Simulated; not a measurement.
Cartesian coordinates (Å):
```xyz
10

C     -1.1378    -0.1263    -0.2158
C      0.1684    -0.1026     0.5850
C      1.3441     0.2435    -0.2874
O      2.3339    -0.4284    -0.4155
H     -1.1197    -0.9150    -0.9694
H     -1.3067     0.8241    -0.7266
H     -1.9884    -0.3068     0.4414
H      0.1032     0.6688     1.3617
H      0.3628    -1.0583     1.0725
H      1.2401     1.2010    -0.8459
```
Charge +1, spin multiplicity 2.

Level of theory: frozen-core CCSD(T)/def2-TZVPP // B3LYP-D3(BJ)/def2-TZVP run with an electronic-structure code. The geometry is that of the parent before the electron was removed.

* **HF energy**: -191.71108 Ha
* **MP2 correlation energy**: -0.67199 Ha

Problem. Estimate the CCSD correlation energy, the (T) correction, the total energy and the T1 diagnostic.

Solution. 
The CCSD correlation energy is -0.72230 Ha and the (T) correction is -0.02941 Ha. The CCSD(T) total energy is -192.46279 Ha and the T1 diagnostic comes out as 0.031.
